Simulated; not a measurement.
## How the surface energy of the (211) face of fcc Sr moves with the method

No measured value is used here.

```
level (code)     value (J/m²)
---------------  ------------
LDA             0.48
PBE             0.39
PBEsol          0.45
r²SCAN          0.42
```

Computed faces are unreconstructed. Each level is taken at its own relaxed cell. The program's density-functional and Hartree–Fock values are scalar-relativistic unless marked +SOC, with PAW data made under PBE.

The program is a code for electronic structure.
